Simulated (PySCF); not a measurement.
## TDDFT excited states: C3H7P

C3H7P.
Structure used (PBE0-D3(BJ)/def2-SVP), in Å, numbered top down from 1:
```xyz
11
C3H7P angstrom
C      1.3209    0.0297   -0.1996
C      0.0489   -0.0055    0.6046
C     -1.1064   -0.8329    0.1595
P     -1.4538    1.0005    0.1294
H      1.1055    0.0029   -1.2792
H      1.9573   -0.8391    0.0378
H      1.9044    0.9402    0.0042
H      0.2076    0.0149    1.6904
H     -1.6626   -1.4030    0.9107
H     -1.0238   -1.3435   -0.8052
H     -1.0587    1.1827   -1.2338
```

Computed, not measured: PySCF 2.14.0, density-fitted response routines, TDDFT PBE0/def2-SVPD, vertical, gas phase, core orbitals frozen in the response.

```
state  E (eV)  E (kJ/mol)  λ (nm)      f  |μ| (D)    main configurations (H = HOMO, L = LUMO)
   S1    6.41         619   193.3  0.026     1.04                      H→L (75%), H→L+1 (12%)
   S2    6.61         637   187.7  0.028     1.06     H→L+1 (57%), H-1→L (18%), H-1→L+1 (10%)
   S3    6.75         651   183.8  0.027     1.02                  H-1→L+1 (67%), H-1→L (17%)
   S4    7.10         685   174.6  0.066     1.57      H-1→L (44%), H→L+1 (23%), H-1→L+1 (9%)
   S5    7.38         712   167.9  0.018     0.80                    H→L+2 (62%), H→L+3 (30%)
   S6    7.59         733   163.3  0.113     1.98                  H→L+3 (38%), H-1→L+2 (37%)
   S7    7.67         740   161.6  0.058     1.41   H-1→L+3 (37%), H-1→L+2 (29%), H→L+3 (15%)
   S8    7.81         754   158.7  0.133     2.12  H-1→L+3 (47%), H-1→L+4 (12%), H-1→L+2 (9%)
   S9    7.88         760   157.4  0.071     1.54                                 H→L+4 (87%)
  S10    8.05         776   154.1  0.014     0.69                   H-2→L (75%), H-1→L+2 (9%)
```

Triplets (Tamm–Dancoff): T1 5.23 eV, H→L (74%), H→L+1 (11%); T2 5.42 eV, H-1→L (79%), H→L (10%); T3 5.72 eV, H→L+1 (50%), H-1→L+1 (13%), H→L+2 (10%); T4 6.33 eV, H-1→L+1 (66%), H→L+1 (15%), H-1→L+2 (10%).

The lowest singlet comes at 193 nm (619 kJ/mol) in the vacuum ultraviolet; it is weak; its leading configuration is HOMO→LUMO (75%). The most intense listed level is S8 at 7.81 eV (159 nm, f = 0.133), 1.40 eV above S1. Löwdin shares by element: HOMO phosphorus 50%, carbon 36%; LUMO phosphorus 41%, carbon 32% or more, hydrogen 9% or more (atoms not listed hold the other 18%). Orbital energies (eV): HOMO-3 -10.14, HOMO-2 -9.11, HOMO-1 -7.55, HOMO -7.28, LUMO 0.38, LUMO+1 0.61, LUMO+2 1.27. The listed states span 1.63 eV, and the widest gap between neighbours is 0.36 eV (S3 to S4). Of the 10 states listed, 10 reach f = 0.01 and none stays under 0.0005. All these states lie below the vertical ionisation energy of 9.38 eV (ΔSCF). Only the lowest 10 singlets were computed, as vertical energies without vibronic structure.

Without π bonds the low states are Rydberg-like; a valence basis with one diffuse set may place them up to an eV too high.

Time and hardware: the TDDFT PBE0/def2-SVPD run behind this (11 atoms in its input) took 41 s of wall time on one thread of Arm Neoverse V2, with a peak memory of 0.61 GiB. The host was shared with other jobs.
